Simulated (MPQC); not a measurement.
**F2OS (thionyl fluoride): KMLYP/6-31++G(d) (Cartesian functions)**

Aim: the vertical ionisation energy of F2OS (thionyl fluoride) at KMLYP/6-31++G* (Cartesian functions), from 2 runs. 

The results are computed with MPQC 2.3.1.

**1. The structure to begin with**

The species is F2OS (4 atoms), typed as a singlet with charge 0. As SMILES, `O=S(F)F`. Geometry: relaxed at PBE0-D4/def2-TZVP.

Bond lengths: O1–S2 1.419 Å, S2–F3 1.588 Å, S2–F4 1.588 Å. Angles: O1–S2–F3 106.5°, O1–S2–F4 106.4°, F3–S2–F4 93.0°.

**2. The energy at KMLYP/6-31++G(d) (Cartesian functions)**

input.in

```
% RKS/6-31++G*
molecule: (angstrom)
  O        0.932400       0.066600      -1.017800
  S       -0.151300      -0.426200      -0.245700
  F       -1.124400       0.804200       0.000400
  F        0.343300      -0.444600       1.263100
method: RKS (xc = KMLYP grid = coarse)
memory: 1000000000
optimize: no
checkpoint: no
symmetry: auto
basis: 6-31++G*
charge: 0
```

Command:

```
$ mpqc input.in > input.out
```

Output:

```text
MPQC: Massively Parallel Quantum Chemistry
                                   Version 2.3.1

  Using IntegralV3 by default for molecular integrals evaluation

  Molecule: setting point group to c1

      CLSCF::init: total charge = 0

      docc = [ 21 ]
      nbasis = 24

  CLSCF::init: total charge = 0

  docc = [ 21 ]
  nbasis = 80

  Molecular formula F2OS

  The following keywords in "input.in" were ignored:
    mpqc:mole:guess_wavefunction:multiplicity
    mpqc:mole:multiplicity

  MPQC options:
    matrixkit     = <ReplSCMatrixKit>
    restart       = no
    checkpoint    = no
    savestate     = no
    do_energy     = yes
    do_gradient   = no
    optimize      = no
    write_pdb     = no
    print_mole    = yes
    print_timings = yes

  SCF::compute: energy accuracy = 1.0000000e-06

  nuclear repulsion energy =  193.9295311801

  integral intermediate storage = 262503 bytes
  integral cache = 999685657 bytes
  Projecting guess wavefunction into the present basis set

      SCF::compute: energy accuracy = 1.0000000e-06

      nuclear repulsion energy =  193.9295311801

      integral intermediate storage = 49205 bytes
      integral cache = 999945995 bytes
      Starting from core Hamiltonian guess

[... 7 lines left out ...]
      iter     3 energy = -662.8167453837 delta = 5.08857e-02
[... 2 lines left out ...]
      iter     6 energy = -662.8397815824 delta = 2.12081e-03
[... 2 lines left out ...]
      iter     9 energy = -662.8398032347 delta = 4.20763e-05
[... 6 lines left out ...]
      total scf energy = -662.8398033002
[... 13 lines left out ...]
  Integrated electron density error = -0.000400320862
[... 2 lines left out ...]
  iter     3 energy = -671.9427692295 delta = 2.23208e-02
[... 2 lines left out ...]
  Integrated electron density error = -0.000369341711
[... 1 line left out ...]
  Integrated electron density error = -0.000368562114
  iter     6 energy = -672.1664362351 delta = 1.21604e-03
  Integrated electron density error = -0.000367934331
[... 1 line left out ...]
  Integrated electron density error = -0.000367824426
[... 1 line left out ...]
  Integrated electron density error = -0.000367780815
  iter     9 energy = -672.1664780189 delta = 3.61450e-05
  Integrated electron density error = -0.000367782410
[... 1 line left out ...]
  Integrated electron density error = -0.000367782261
[... 6 lines left out ...]
Value of the MolecularEnergy: -672.1664780438
[... 22 lines left out ...]
    Electronic basis:
      GaussianBasisSet:
        nbasis = 80
        nshell = 21
        nprim  = 54
        name = "6-31++G*"
    Natural Population Analysis:
       n   atom    charge     ne(S)     ne(P)     ne(D)
        1    O   -0.916544  3.832608  5.052910  0.031026
        2    S    1.973424  5.590593  8.325498  0.110484
        3    F   -0.528438  3.929573  5.588947  0.009918
        4    F   -0.528442  3.929580  5.588946  0.009916

    SCF Parameters:
      maxiter = 100
      density_reset_frequency = 10
      level_shift = 0.000000

    CLSCF Parameters:
      charge = 0
      ndocc = 21
      docc = [ 21 ]

    Functional:
      Standard Density Functional: KMLYP
      Sum of Functionals:
        +0.5570000000000001 Hartree-Fock Exchange
        +0.4430000000000000
          Object of type SlaterXFunctional
        +0.5520000000000000
          Object of type VWN1LCFunctional
        +0.4480000000000000
          Object of type LYPCFunctional
    Integrator:
      RadialAngularIntegrator:
        Pruned coarse grid employed
                            CPU Wall
mpqc:                      4.14 4.14
  NAO:                     0.01 0.01
  calc:                    4.12 4.12
[... 5 lines of this table left out ...]
        accum:             0.00 0.00
        init pmax:         0.00 0.00
        integrate:         1.91 1.91
        local data:        0.00 0.00
        setup:             0.00 0.00
        sum:               0.00 0.00
        symm:              0.00 0.00
[... 6 lines of this table left out ...]
          ao_gmat:         0.02 0.02
          init pmax:       0.00 0.00
          local data:      0.00 0.00
          setup:           0.00 0.00
          sum:             0.00 0.00
          symm:            0.00 0.00
  input:                   0.01 0.01
```

It took 4.8 s on 1 thread of Intel Xeon Platinum 8488C (Sapphire Rapids), shared host; peak memory 0.28 GiB.

**3. The doublet cation at the same level**

run.in

```
% UKS/6-31++G*
charge: 1
molecule: (angstrom)
  O        0.932400       0.066600      -1.017800
  S       -0.151300      -0.426200      -0.245700
  F       -1.124400       0.804200       0.000400
  F        0.343300      -0.444600       1.263100
basis: 6-31++G*
multiplicity: 2
checkpoint: no
method: UKS (xc = KMLYP grid = coarse)
memory: 1000000000
symmetry: auto
optimize: no
```

Command:

```
$ mpqc run.in > run.out
```

Output, shortened:

```text
MPQC: Massively Parallel Quantum Chemistry
[...]
      USCF::init: total charge = 1
[...]
      iter     4 energy = -662.5985765219 delta = 2.03380e-02
[...]
  Integrated electron density error = -0.000376628782
  iter    18 energy = -671.6835453566 delta = 2.60967e-05
  Integrated electron density error = -0.000376627389
[... 1 line left out ...]
  Integrated electron density error = -0.000376626453
[... 1 line left out ...]
  Integrated electron density error = -0.000376626399
  iter    21 energy = -671.6835454064 delta = 1.62083e-06
  Integrated electron density error = -0.000376626800
[... 1 line left out ...]
  Integrated electron density error = -0.000376626788
[... 6 lines left out ...]
Value of the MolecularEnergy: -671.6835454131
[...]
        nbasis = 80
[...]
      nalpha = 21
      nbeta = 20
[...]
```

Wall time 12 s (1 thread of Intel Xeon Platinum 8488C (Sapphire Rapids), shared host); peak memory 0.48 GiB.

**4. Outcome**

At KMLYP/6-31++G* (Cartesian functions):

```
                                          quantity          value
                        singlet F2OS: total energy  -672.16648 Eh
                         singlet F2OS: HOMO energy      -12.14 eV
                         singlet F2OS: LUMO energy       -0.65 eV
                       singlet F2OS: HOMO–LUMO gap       11.49 eV
                      doublet cation: total energy  -671.68355 Eh
                              doublet cation: ⟨S²⟩          0.771
vertical ionisation energy (to the doublet cation)      13.141 eV
```

Removing an electron at fixed nuclei costs 13.14 eV (303 kcal/mol). The negative HOMO energy of the first species, 12.14 eV, lies 1.00 eV below that difference.
